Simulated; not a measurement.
Two isomers of C3H6O3: A = `COC(=O)OC`, B = `C1OCOCO1`.

Program: an electronic-structure code. Geometries: PBE0-D4/def2-TZVP. ΔE: electronic, gas phase. CCSD(T)/CBS adds triple-zeta CCSD(T) − MP2 to the extrapolated MP2 energy (def2 sets, frozen cores). Functionals use def2-TZVPP. B3LYP here is the variant with VWN-RPA as its local correlation; programs differ in this.

Problem. Which isomer does CCSD(T)/CBS put lower? Give the gap. (Estimate.)

Solution. The calculation gave: A, by 116.5 kJ/mol.

Problem. Give E(B) − E(A) in kJ/mol with PBE0-D4, ωB97M-V, CCSD(T)/def2-TZVPP, PBE-D4, r2SCAN-D4, B3LYP-D4, B3LYP. (An estimate is asked.)

Solution. The calculation gave: PBE0-D4 119.1, ωB97M-V 121.1, CCSD(T)/def2-TZVPP 117.8, PBE-D4 129.1, r2SCAN-D4 131.7, B3LYP-D4 133.7, B3LYP 138.7. None reverses the order clearly.

Largest T1 diagnostic: 0.013.

The D4 term adds −5.0 kJ/mol with B3LYP and −2.4 kJ/mol with PBE0; it sums over pairs of atoms, weighted by their polarisabilities, and B3LYP, whose exchange is more repulsive, gets the larger term. In def2-TZVPP, CCSD(T) changes the Hartree–Fock value by −18.8 kJ/mol (the triples alone add +1.2 kJ/mol) and MP2 changes it by −14.0 kJ/mol.

Wall-clock times of runs on species here (12 atoms): PBE-D4/def2-TZVPP single point (2 runs), 1.2 to 3.8 s each on 2 to 4 threads; PBE0-D4/def2-TZVP vibrational analysis, 91 s on 4 threads. They ran on AMD EPYC 7R13 or AMD EPYC 9R45. The hosts were shared with other jobs. The program was a development build.
